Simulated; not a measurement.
Basis-set extrapolation for C$_{4}$H$_{5}$ClO, SMILES `C=C(C)C(=O)Cl` (PBE0-D4/def2-TZVP geometry, frozen core). Multiplicity 1, RHF reference.

```json
{"": "HF", "def2-TZVPP": "-688.830749", "def2-QZVPP": "-688.853458"}
{"": "MP2 correlation", "def2-TZVPP": "-1.068367", "def2-QZVPP": "-1.147489"}
{"": "CCSD(T) correlation", "def2-TZVPP": "-1.158427", "def2-QZVPP": "not run"}
```

Energies in hartree. Use E(X) = E(∞) + A·exp(−7.88·√X) for Hartree–Fock and E(X) = E(∞) + B·X^(−2.97) for correlation, with X = 3 and 4, and add CCSD(T) minus MP2 of the smaller set to the MP2 limit.

Q: What is the CCSD(T) energy at the basis-set limit?

A: HF limit: -688.853458 + (-0.022709) × 0.13774 = -688.85659. MP2 limit: -1.147489 + (-0.079122) × 0.74074 = -1.20610. Higher-order term: -1.158427 − (-1.068367) = -0.09006. Total: -690.15275 hartree, 4.45 eV below CCSD(T)/def2-TZVPP.

Wall-clock times of runs on this molecule (11 atoms): PBE0-D4/def2-TZVPP single point, 2.8 s; CCSD(T)/def2-TZVPP single point, 3.4 min. They ran on 4 threads of Arm Neoverse V2. The hosts were shared, so the times are rough. The program was a development build.
